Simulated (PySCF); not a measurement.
Homolysis of single bonds, series NC-X. All species are isolated molecules in the gas phase. Strings in code marks are SMILES.

The numbers are results of PBE-D3(BJ)/def2-TZVP in PySCF, not measurements. 

```csv
species,dipole moment (D)
radical fragment (`[C]#N`),1.13
whole molecule (`N#CCC`),4.05
radical fragment (`[CH2]C#N`),___
radical fragment (`[CH2]C`),0.34
whole molecule (`N#CC(C)C`),4.07
radical fragment (`[CH](C#N)C`),___
radical fragment (`[OH]`),1.73
whole molecule (`COC#N`),4.56
radical fragment (`N#C[C]=O`),1.15
radical fragment (`[SiH3]`),___
whole molecule (`C(#N)SC`),4.24
radical fragment (`[C]#C`),0.97
```

Question: Complete the blanks.

Answer: 
- radical fragment (`[CH2]C#N`), dipole moment (D): 3.39
- radical fragment (`[CH](C#N)C`), dipole moment (D): 4.04
- radical fragment (`[SiH3]`), dipole moment (D): 0.03
